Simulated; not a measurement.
Two structures of C$_{2}$H$_{5}$Cl$_{2}$ (charge -1), singlet, reached by relaxing down either side of one saddle point (PBE0-D4/def2-TZVPD). Energies are electronic, without zero-point energy. Program: an electronic-structure code. Basis: def2-TZVPPD and def2-QZVPPD. Cores are frozen in the correlated methods. Extrapolation: Hartree–Fock as exp(−7.88 √X), correlation as X^−2.97. First:

Cl1  (-2.164, -0.800, -0.648)
C2  (-0.634, -0.299, 0.204)
C3  (0.367, 0.277, -0.754)
Cl4  (1.746, 0.331, 2.447)
H5  (-0.257, -1.186, 0.704)
H6  (-0.927, 0.415, 0.968)
H7  (-0.025, 1.168, -1.251)
H8  (0.653, -0.451, -1.517)
H9  (1.242, 0.545, -0.152)
(Å)

Second:

```
9
angstrom
Cl -2.8267 -0.5401 -0.9275
C 0.0589 -0.2017 0.6993
C 0.5294 0.3493 -0.6151
Cl 1.3947 -0.2081 1.9377
H -0.2857 -1.2281 0.6119
H -0.7505 0.3862 1.1227
H -0.3357 0.3097 -1.2858
H 1.3443 -0.2498 -1.0291
H 0.8714 1.3825 -0.5144
```

Problem. Which bonds change from the first to the second?

Solution. [C₂H₅Cl ([CH3][CH2][Cl]) + Cl]⁻ → [C₂H₅Cl ([CH3][CH2][Cl]) + Cl]⁻; bonds formed: C2–Cl4; bonds broken: Cl1–C2.

Problem. Give the saddle point's structure and its height above each. (Judge from chemistry; the value comes from the calculation.)

Solution. Computed: 0.755 eV above the first and 0.755 eV above the second (CCSD(T) at an estimated basis limit (MP2 extrapolated from triple and quadruple zeta, plus CCSD(T) − MP2 in triple zeta)).
```
atom    x (Å)    y (Å)    z (Å)
 Cl1  -2.4026  -0.5469  -0.5988
  C2  -0.3237  -0.2327   0.4406
  C3   0.4567   0.3539  -0.6907
 Cl4   1.4766  -0.1837   2.0016
  H5  -0.3345  -1.2900   0.6213
  H6  -0.8411   0.3961   1.1396
  H7  -0.1909   0.4943  -1.5568
  H8   1.2814  -0.3059  -0.9620
  H9   0.8781   1.3150  -0.3950
```

No T1 diagnostic of these runs exceeds 0.017.

Labels in which every atom is bracketed show which atoms are joined, not bond orders.

For scale, one of the runs: CCSD(T)/def2-TZVPPD, 261 basis functions, launched by `dft run in.yaml --threads 4 --pin off --events-out ev --progress --plain --max-ram 9574MiB`. Time: 110 s of wall clock on 4 CPU threads of a Oxide Virtual Turin-like; the host was shared. Peak host memory: 6 GiB.
